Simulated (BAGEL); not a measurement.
# C4H4F+ (SMILES Cc1[cH+]c1F) at HF/STO-3G (density fitting with qzvpp-jkfit)

What is the energy change on altering one bond length of C4H4F+ at HF/STO-3G (density fitting with qzvpp-jkfit)? 

Program for the calculation: BAGEL 1.2.2.

1 further run of the same task is left out (set aside as unsound or not needed).

## 1. The molecule

C4H4F+: 9 atoms, total charge +1, spin state singlet. As SMILES, `Cc1[cH+]c1F`. Geometry: relaxed at GFN2-xTB.

Bond lengths: C1–C2 1.426 Å, C2–C3 1.403 Å, C2–C4 1.397 Å, C3–C4 1.367 Å, C4–F5 1.265 Å, C1–H6 1.099 Å, C1–H7 1.091 Å, C1–H8 1.092 Å, C3–H9 1.072 Å. Some angles: C1–C2–C3 150.4°, C1–C2–C4 151.2°, C3–C2–C4 58.5°, C2–C3–C4 60.6°, C2–C4–C3 61.0°, C2–C4–F5 149.9°, C3–C4–F5 149.2°, C2–C1–H6 108.1°, C2–C1–H7 112.0°, C2–C1–H8 111.6°.

## 2. A single-point energy at HF/STO-3G (density fitting with qzvpp-jkfit)

Contents of input.json:

```json
{ "bagel": [

{
  "title": "molecule",
  "basis": "sto-3g",
  "df_basis": "qzvpp-jkfit",
  "angstrom": true,
  "geometry": [
    { "atom": "C", "xyz": [      -0.840770,      -0.622320,      -0.835870 ] },
    { "atom": "C", "xyz": [       0.058970,       0.022870,       0.062520 ] },
    { "atom": "C", "xyz": [       0.540840,       0.235220,       1.362490 ] },
    { "atom": "C", "xyz": [       1.109770,       0.907920,       0.316920 ] },
    { "atom": "F", "xyz": [       1.972280,       1.731870,      -0.104190 ] },
    { "atom": "H", "xyz": [      -1.743260,      -0.001290,      -0.920930 ] },
    { "atom": "H", "xyz": [      -0.426060,      -0.703660,      -1.842110 ] },
    { "atom": "H", "xyz": [      -1.169070,      -1.589210,      -0.449960 ] },
    { "atom": "H", "xyz": [       0.497300,       0.018600,       2.411130 ] }
  ]
},

{ "title": "hf", "charge": 1 },

{ "title": "print", "file": "orbitals.molden", "orbitals": true }

]}
```

Started as:

```console
$ BAGEL_NUM_THREADS=1 BAGEL input.json > input.out
```

Standard output:

```text
* using 1 threads per process

  ===============================================================
  ===============================================================

  *** Geometry ***

  { "atom" : "C", "xyz" : [     -1.588825,     -1.176014,     -1.579565 ] },
  { "atom" : "C", "xyz" : [      0.111437,      0.043218,      0.118146 ] },
  { "atom" : "C", "xyz" : [      1.022039,      0.444501,      2.574733 ] },
  { "atom" : "C", "xyz" : [      2.097161,      1.715720,      0.598892 ] },
  { "atom" : "F", "xyz" : [      3.727069,      3.272760,     -0.196891 ] },
  { "atom" : "H", "xyz" : [     -3.294284,     -0.002438,     -1.740305 ] },
  { "atom" : "H", "xyz" : [     -0.805137,     -1.329725,     -3.481083 ] },
  { "atom" : "H", "xyz" : [     -2.209222,     -3.003172,     -0.850301 ] },
  { "atom" : "H", "xyz" : [      0.939761,      0.035149,      4.556375 ] },

  Number of auxiliary basis functions:      449

  Since a DF basis is specified, we compute 2- and 3-index integrals:
    o Being stored without compression. Storage requirement is 0.003 GB

  Number of basis functions:       29
  Number of electrons      :       37

    * METHOD: MOLECULE                             0.12

  *** RHF ***

  === Nuclear Repulsion ===
   152.8288977376

      * DIIS with orbital gradients will be used.

  === RHF iteration (sto-3g) ===
      0       -249.57832083          0.01797156           0.01
      1       -249.66799704          0.00582871           0.01
      2       -249.67663043          0.00139005           0.01
      3       -249.67748878          0.00037335           0.01
      4       -249.67754522          0.00015660           0.01
      5       -249.67755728          0.00004209           0.01
      6       -249.67755837          0.00001010           0.01
      7       -249.67755844          0.00000386           0.01
      8       -249.67755845          0.00000138           0.01
      9       -249.67755845          0.00000048           0.01
     10       -249.67755845          0.00000013           0.01
     11       -249.67755845          0.00000005           0.01
     12       -249.67755845          0.00000002           0.01
     13       -249.67755845          0.00000001           0.01
    * SCF iteration converged.

    * Permanent dipole moment:
           (    0.478046,     0.448124,    -0.572201) a.u.

    * METHOD: HF                                   0.24

    * METHOD: PRINT                                0.00

  ===============================================================
```

Wall time 0.52 s (1 thread of Arm Neoverse V2, shared host).

## 3. The distorted shape at the same level

Contents of input.json:

```json
{ "bagel": [

{
  "title": "molecule",
  "basis": "sto-3g",
  "df_basis": "qzvpp-jkfit",
  "angstrom": true,
  "geometry": [
    { "atom": "C", "xyz": [   -1.048134,   -0.581648,   -0.332728 ] },
    { "atom": "C", "xyz": [   -0.148394,    0.063542,    0.565662 ] },
    { "atom": "C", "xyz": [    0.333476,    0.275892,    1.865632 ] },
    { "atom": "C", "xyz": [    0.902406,    0.948592,    0.820062 ] },
    { "atom": "F", "xyz": [    1.764916,    1.772542,    0.398952 ] },
    { "atom": "H", "xyz": [   -1.950624,    0.039382,   -0.417788 ] },
    { "atom": "H", "xyz": [   -0.426060,   -0.703660,   -1.842110 ] },
    { "atom": "H", "xyz": [   -1.376434,   -1.548538,    0.053182 ] },
    { "atom": "H", "xyz": [    0.289936,    0.059272,    2.914272 ] }
  ]
},
{ "title": "hf", "charge": 1 },
{ "title": "print", "file": "orbitals.molden", "orbitals": true }

]}
```

Started as:

```console
$ BAGEL_NUM_THREADS=1 BAGEL input.json > input.out
```

Standard output:

```text
* using 1 threads per process

  ===============================================================
  ===============================================================

  *** Geometry ***

  { "atom" : "C", "xyz" : [     -1.980686,     -1.099155,     -0.628765 ] },
  { "atom" : "C", "xyz" : [     -0.280424,      0.120077,      1.068946 ] },
  { "atom" : "C", "xyz" : [      0.630178,      0.521360,      3.525534 ] },
  { "atom" : "C", "xyz" : [      1.705300,      1.792579,      1.549693 ] },
  { "atom" : "F", "xyz" : [      3.335208,      3.349619,      0.753910 ] },
  { "atom" : "H", "xyz" : [     -3.686145,      0.074421,     -0.789505 ] },
  { "atom" : "H", "xyz" : [     -0.805137,     -1.329725,     -3.481083 ] },
  { "atom" : "H", "xyz" : [     -2.601083,     -2.926313,      0.100499 ] },
  { "atom" : "H", "xyz" : [      0.547900,      0.112008,      5.507176 ] },

  Number of auxiliary basis functions:      449

  Since a DF basis is specified, we compute 2- and 3-index integrals:
    o Being stored without compression. Storage requirement is 0.003 GB

  Number of basis functions:       29
  Number of electrons      :       37

    * METHOD: MOLECULE                             0.12

  *** RHF ***

  === Nuclear Repulsion ===
   151.2165177578

      * DIIS with orbital gradients will be used.

  === RHF iteration (sto-3g) ===
      0       -249.43834104          0.01968390           0.01
      1       -249.54431487          0.00655028           0.01
      2       -249.55509807          0.00155539           0.01
      3       -249.55607273          0.00048333           0.01
      4       -249.55615081          0.00017693           0.01
      5       -249.55616722          0.00004683           0.01
      6       -249.55616867          0.00001060           0.01
      7       -249.55616873          0.00000417           0.01
      8       -249.55616874          0.00000167           0.01
      9       -249.55616874          0.00000046           0.01
     10       -249.55616874          0.00000019           0.01
     11       -249.55616874          0.00000007           0.01
     12       -249.55616874          0.00000003           0.01
     13       -249.55616874          0.00000001           0.01
     14       -249.55616874          0.00000000           0.01
    * SCF iteration converged.

    * Permanent dipole moment:
           (    0.454908,     0.493160,    -0.385228) a.u.

    * METHOD: HF                                   0.26

    * METHOD: PRINT                                0.00

  ===============================================================
```

It took 0.54 s on 1 thread of Arm Neoverse V2, shared host.

## 4. Results

Level: HF/STO-3G (density fitting with qzvpp-jkfit).

```
                                                         quantity          value
                                        first shape: total energy  -249.67756 Eh
                                         first shape: HOMO energy      -18.08 eV
                                         first shape: LUMO energy       -0.93 eV
                                       first shape: HOMO–LUMO gap       17.16 eV
                                    distorted shape: total energy  -249.55617 Eh
                                     distorted shape: HOMO energy      -16.10 eV
                                     distorted shape: LUMO energy       -0.99 eV
                                   distorted shape: HOMO–LUMO gap       15.11 eV
energy change with the C1–H7 bond stretched from 1.091 to 1.637 Å       3.303 eV
```

What this shows: With the C1–H7 bond stretched from 1.091 to 1.637 Å the energy rises by 3.30 eV (76 kcal/mol). The first shape isn't relaxed at this level, so the change isn't measured from a minimum. The minimal basis adds a large error of its own.
